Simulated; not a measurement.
in.yaml

```yaml
crystal:
  periodic: [false, false, false]
  atoms:
    - {symbol: Ge, position_ang: [0.000000, -0.062489, 1.201709]}
    - {symbol: Ge, position_ang: [0.000000, 0.062489, -1.201709]}
    - {symbol: H, position_ang: [0.000000, 1.452439, 1.654456]}
    - {symbol: H, position_ang: [0.000000, -1.452439, -1.654456]}
basis:
  gaussian: {orbitals: cc-pVDZ}
magnetization: {spin_polarized: false, initial_magnetization: 2}
correlation: {method: fic_mrcisd_q, electrons: outside_noble_gas, active_space: {window: {electrons: 4, orbitals: 4}}}
```

```sh
$ dft run in.yaml --threads 1 --pin off --events-out ev --progress --plain --max-ram 2393MiB
```

Log:

```
742 factors; integrals over basis functions are off by at most 1.1e-3 eV
mean field evaluation 1: about -112974.8473 eV, gradient 7.6e0 eV
mean field evaluation 2: about -112974.8505 eV, gradient 7.6e0 eV
mean field evaluation 4: about -112975.2838 eV, gradient 7.3e-1 eV
mean field evaluation 8: about -112975.2882 eV, gradient 8.5e-5 eV
mean field evaluation 16: about -112975.2882 eV, gradient 4.4e-5 eV
mean field evaluation 32: about -112975.2915 eV, gradient 7.3e-3 eV
mean field evaluation 64: about -112975.2703 eV, gradient 6.3e-1 eV
mean field -112975.29148140 eV, -4151.7653845385 hartree, gradient 5.6e-6 eV, S^2 2.000000; 6 other end points of the search recorded, 0 dependent functions left out
reference -112975.28817014 eV, -4151.7652628520 hartree; 34, 32 occupied and 30, 32 virtual orbitals, 742 factors
state -112975.84191476 eV, -4151.7856125914 hartree
contracted CI cycle   1: correlation 0.00000000 eV, 0.0000000000 hartree, residual 1.42e1 eV
contracted CI cycle   2: correlation -4.14804418 eV, -0.1524378121 hartree, residual 2.37e0 eV
contracted CI cycle   3: correlation -4.28922165 eV, -0.1576259882 hartree, residual 6.23e-1 eV
contracted CI cycle   4: correlation -4.29886449 eV, -0.1579803561 hartree, residual 1.77e-1 eV
contracted CI cycle   5: correlation -4.29968021 eV, -0.1580103333 hartree, residual 5.09e-2 eV
contracted CI cycle   6: correlation -4.29974731 eV, -0.1580127991 hartree, residual 1.43e-2 eV
contracted CI cycle   7: correlation -4.29975293 eV, -0.1580130056 hartree, residual 4.89e-3 eV
contracted CI cycle   8: correlation -4.29975371 eV, -0.1580130344 hartree, residual 2.05e-3 eV
contracted CI cycle   9: correlation -4.29975383 eV, -0.1580130387 hartree, residual 7.11e-4 eV
state -112975.84191476 eV, -4151.7856125914 hartree; corrected -112980.61845395 eV, -4151.9611471688 hartree
Total energy: -112980.61845395 eV, -4151.9611471688 hartree
```

Natural occupations: 1.9130 1.0407 0.9593 0.0870.

Ran on 1 thread of Intel Xeon Platinum 8259CL, shared host: 12 s wall, 0.19 GiB peak host memory.
